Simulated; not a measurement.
Cohesive energy of antifluorite Na2Se at several levels of theory

No measured value is used here.

| level (code) | value (eV/atom) | cell (Å³/atom) |
|---|---|---|
| LDA | 3.08 | 24.44 |
| PBE | 2.67 | 26.77 |
| PBEsol | 2.82 | 25.88 |
| r²SCAN | 2.83 | 26.00 |
| HSE06 | 2.68 | 26.21 |
| PBE0 | 2.68 | 26.20 |

Each level is taken at its own relaxed cell. Cutoffs and k meshes differ between the levels. The program's density-functional and Hartree–Fock values are scalar-relativistic unless marked +SOC, with PAW data made under PBE.

The program is an electronic-structure code.
